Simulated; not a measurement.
Born–Oppenheimer molecular dynamics of H₈NPSi (11 atoms, charge 0, multiplicity 1). It starts at the highest image of a converged band. Of that band: Neighbouring images differ by up to 2.1 eV, so the band resolves the path poorly. A vibrational analysis at the climbing image gives one clearly imaginary mode, 228i cm⁻¹: a first-order saddle point.

The calculation used RHF/def2-SVP.

* ensemble: NVE (velocity Verlet)
* time step: 0.5 fs
* steps asked: 200
* starting velocities drawn for: 300 K
* seed: 5883

Frames 2.5 fs apart, positions in Å, forces in eV/Å.

Velocities at 10 fs (Å/ps):

```
Si 3.41 -3.94 -0.83
N -1.10 -1.51 5.89
H 7.02 -8.10 -8.28
H -24.49 15.76 9.16
H -2.72 3.91 -9.18
H 7.69 4.49 -5.71
H -2.61 0.26 0.26
P -1.73 4.28 -2.01
H -10.19 -3.03 20.32
H -9.59 -22.08 -8.63
H 8.31 8.21 5.05
```

```xyz
11
Properties=species:S:1:pos:R:3:forces:R:3 time_fs=10 energy_less_start_eV=0.101 T=214
Si -0.012 -0.065 0.127 -0.33 -0.44 0.81
N 0.094 -0.066 2.088 1.16 0.61 -0.29
H -0.778 -0.310 2.495 -0.90 -0.20 0.31
H 0.424 0.784 2.561 -0.22 -0.48 -0.53
H 1.252 0.123 -0.583 -0.12 0.42 0.00
H -0.842 1.212 0.174 0.43 -0.27 -0.28
H -0.939 -1.123 -0.320 0.07 0.28 0.02
P 1.616 -2.601 0.944 0.07 0.00 -0.60
H 0.622 -3.361 0.259 0.18 0.03 0.10
H 2.499 -2.467 -0.190 -0.37 0.01 0.44
H 0.742 -0.843 2.257 0.03 0.05 0.02
11
Properties=species:S:1:pos:R:3:forces:R:3 time_fs=12.5 energy_less_start_eV=0.060 T=249
Si -0.004 -0.075 0.126 -0.12 -0.38 0.82
N 0.094 -0.068 2.102 0.37 0.60 -0.45
H -0.792 -0.339 2.486 -0.40 -0.21 0.13
H 0.357 0.805 2.566 0.01 -0.43 -0.41
H 1.242 0.145 -0.606 -0.06 0.33 0.00
H -0.810 1.214 0.152 0.33 -0.26 -0.16
H -0.944 -1.114 -0.319 -0.01 0.18 -0.02
P 1.612 -2.590 0.938 -0.14 0.10 -0.28
H 0.602 -3.369 0.312 0.09 -0.04 0.04
H 2.466 -2.522 -0.200 -0.14 0.06 0.15
H 0.764 -0.821 2.272 0.07 0.05 0.18
11
Properties=species:S:1:pos:R:3:forces:R:3 time_fs=15 energy_less_start_eV=0.053 T=255
Si 0.004 -0.087 0.126 0.42 -0.46 0.75
N 0.095 -0.068 2.114 -1.47 -0.90 -0.68
H -0.824 -0.378 2.483 1.10 0.19 -0.39
H 0.291 0.806 2.551 0.38 0.63 0.23
H 1.229 0.186 -0.628 0.00 0.16 0.02
H -0.759 1.202 0.121 0.00 0.05 0.02
H -0.950 -1.095 -0.320 -0.16 -0.03 -0.10
P 1.607 -2.579 0.932 -0.45 0.27 0.22
H 0.586 -3.378 0.368 -0.02 -0.13 0.00
H 2.425 -2.573 -0.202 0.22 0.09 -0.33
H 0.789 -0.796 2.297 -0.02 0.14 0.25
11
Properties=species:S:1:pos:R:3:forces:R:3 time_fs=17.5 energy_less_start_eV=0.023 T=281
Si 0.013 -0.099 0.128 0.85 -0.62 0.54
N 0.091 -0.071 2.123 -0.37 0.00 -0.83
H -0.804 -0.409 2.462 0.23 -0.07 0.05
H 0.244 0.834 2.544 0.20 -0.01 0.01
H 1.215 0.236 -0.650 0.03 -0.07 0.07
H -0.709 1.194 0.092 -0.31 0.32 0.22
H -0.965 -1.077 -0.326 -0.19 -0.11 -0.11
P 1.602 -2.568 0.926 -0.55 0.39 0.20
H 0.571 -3.396 0.424 -0.01 -0.12 0.01
H 2.395 -2.618 -0.221 0.24 0.07 -0.36
H 0.814 -0.762 2.336 -0.12 0.22 0.20
11
Properties=species:S:1:pos:R:3:forces:R:3 time_fs=20 energy_less_start_eV=0.028 T=277
Si 0.024 -0.112 0.132 0.82 -0.61 0.23
N 0.086 -0.074 2.129 1.07 1.31 -0.89
H -0.772 -0.446 2.444 -1.03 -0.46 0.56
H 0.209 0.862 2.537 -0.09 -0.78 -0.28
H 1.203 0.281 -0.667 0.05 -0.28 0.13
H -0.676 1.202 0.075 -0.36 0.19 0.38
H -0.990 -1.065 -0.339 -0.02 0.02 -0.03
P 1.596 -2.556 0.921 -0.41 0.40 -0.36
H 0.555 -3.420 0.481 0.12 -0.01 0.06
H 2.378 -2.660 -0.260 -0.10 0.08 0.10
H 0.832 -0.716 2.387 -0.07 0.13 0.09
11
Properties=species:S:1:pos:R:3:forces:R:3 time_fs=22.5 energy_less_start_eV=0.000 T=300
Si 0.036 -0.127 0.135 0.50 -0.39 0.02
N 0.084 -0.072 2.131 -0.42 -0.30 -0.53
H -0.786 -0.503 2.453 0.46 0.35 0.00
H 0.170 0.853 2.518 -0.17 0.20 0.13
H 1.195 0.311 -0.677 0.09 -0.39 0.14
H -0.664 1.221 0.081 -0.20 -0.21 0.46
H -1.017 -1.051 -0.352 0.19 0.16 0.07
P 1.588 -2.543 0.915 -0.33 0.40 -0.74
H 0.546 -3.445 0.541 0.21 0.09 0.06
H 2.357 -2.696 -0.292 -0.32 0.12 0.44
H 0.846 -0.662 2.444 0.00 -0.02 -0.04
11
Properties=species:S:1:pos:R:3:forces:R:3 time_fs=25 energy_less_start_eV=-0.020 T=318
Si 0.049 -0.143 0.139 0.21 -0.18 0.05
N 0.080 -0.071 2.130 -0.63 -1.04 -0.09
H -0.778 -0.543 2.464 0.84 0.63 -0.25
H 0.120 0.853 2.504 -0.25 0.65 0.23
H 1.192 0.318 -0.679 0.16 -0.38 0.09
H -0.663 1.228 0.114 -0.01 -0.47 0.40
H -1.032 -1.028 -0.362 0.25 0.12 0.07
P 1.580 -2.529 0.907 -0.42 0.53 -0.55
H 0.549 -3.465 0.605 0.14 0.08 0.03
H 2.317 -2.725 -0.301 -0.21 0.11 0.27
H 0.859 -0.609 2.498 -0.07 -0.04 -0.23
11
Properties=species:S:1:pos:R:3:forces:R:3 time_fs=27.5 energy_less_start_eV=-0.079 T=369
Si 0.063 -0.159 0.143 0.12 -0.13 0.23
N 0.075 -0.074 2.129 0.94 1.02 0.22
H -0.732 -0.551 2.465 -0.74 -0.31 0.25
H 0.057 0.882 2.501 -0.18 -0.57 -0.33
H 1.198 0.302 -0.675 0.21 -0.28 0.01
H -0.664 1.208 0.170 0.10 -0.41 0.22
H -1.034 -1.000 -0.369 0.11 -0.09 -0.03
P 1.572 -2.514 0.899 -0.60 0.75 0.01
H 0.560 -3.481 0.670 -0.01 0.01 -0.01
H 2.266 -2.748 -0.296 0.10 0.04 -0.26
H 0.869 -0.558 2.539 -0.05 -0.02 -0.32
11
Properties=species:S:1:pos:R:3:forces:R:3 time_fs=30 energy_less_start_eV=-0.125 T=407
Si 0.078 -0.175 0.148 0.20 -0.31 0.40
N 0.073 -0.073 2.129 0.48 0.90 0.46
H -0.719 -0.573 2.476 -0.56 -0.37 0.09
H -0.016 0.884 2.481 0.04 -0.48 -0.31
H 1.216 0.270 -0.671 0.17 -0.14 -0.03
H -0.659 1.165 0.238 0.10 -0.07 -0.05
H -1.029 -0.977 -0.377 -0.04 -0.29 -0.15
P 1.562 -2.498 0.890 -0.63 0.84 0.27
H 0.571 -3.496 0.735 -0.09 0.00 -0.02
H 2.220 -2.769 -0.305 0.21 0.00 -0.49
H 0.876 -0.509 2.561 0.13 -0.08 -0.18
11
Properties=species:S:1:pos:R:3:forces:R:3 time_fs=32.5 energy_less_start_eV=-0.134 T=415
Si 0.092 -0.192 0.153 0.22 -0.68 0.35
N 0.072 -0.069 2.131 -0.88 -1.28 0.74
H -0.734 -0.613 2.491 0.89 0.41 -0.52
H -0.088 0.864 2.445 0.10 0.70 0.15
H 1.244 0.229 -0.668 0.03 -0.01 0.01
H -0.649 1.117 0.304 0.03 0.32 -0.34
H -1.025 -0.970 -0.393 0.00 -0.29 -0.16
P 1.551 -2.480 0.882 -0.42 0.63 -0.09
H 0.577 -3.510 0.798 -0.04 0.12 -0.03
H 2.184 -2.789 -0.340 -0.03 0.10 -0.08
H 0.890 -0.464 2.573 0.10 -0.02 -0.03
11
Properties=species:S:1:pos:R:3:forces:R:3 time_fs=35 energy_less_start_eV=-0.146 T=426
Si 0.107 -0.210 0.159 0.06 -0.98 0.15
N 0.069 -0.069 2.137 -0.24 -0.50 0.70
H -0.706 -0.635 2.480 0.35 -0.02 -0.17
H -0.153 0.875 2.414 0.31 0.09 0.07
H 1.273 0.188 -0.665 -0.11 0.10 0.07
H -0.636 1.088 0.349 0.03 0.45 -0.59
H -1.021 -0.980 -0.419 0.19 -0.12 -0.06
P 1.539 -2.461 0.874 -0.21 0.38 -0.48
H 0.580 -3.517 0.860 0.03 0.25 -0.05
H 2.147 -2.803 -0.380 -0.28 0.23 0.37
H 0.910 -0.420 2.583 -0.13 0.11 0.00
11
Properties=species:S:1:pos:R:3:forces:R:3 time_fs=37.5 energy_less_start_eV=-0.155 T=434
Si 0.122 -0.231 0.166 -0.12 -0.97 -0.04
N 0.065 -0.071 2.144 0.77 1.18 0.20
H -0.661 -0.661 2.461 -0.83 -0.85 0.48
H -0.200 0.890 2.389 0.45 -0.78 -0.02
H 1.296 0.152 -0.657 -0.14 0.17 0.08
H -0.621 1.084 0.359 0.13 0.26 -0.71
H -1.006 -0.996 -0.448 0.29 0.05 0.05
P 1.526 -2.441 0.865 -0.14 0.37 -0.37
H 0.585 -3.510 0.918 -0.01 0.25 -0.08
H 2.095 -2.804 -0.399 -0.28 0.22 0.34
H 0.923 -0.369 2.592 -0.13 0.09 0.06
```

Of the whole run (100 fs, mean temperature of the second half 1103 K): The conserved energy stayed within 0.1 meV per atom of its start (net change 0.031 meV per atom), so the integration is sound. The kinetic energy rose, since the run started high on the potential surface and went downhill. It ends in pieces (H3N + H5PSi), so much of that is their flight and rotation, not heat. A run of 0.1 ps of so small a system gives no equilibrium averages. The orbitals stay closed-shell, which can raise the energy where a bond breaks towards radicals; this wasn't checked here.

Time of the run: 4.3 min on 1 thread of Arm Neoverse V2, with other jobs on the host, peak memory 0.15 GiB.
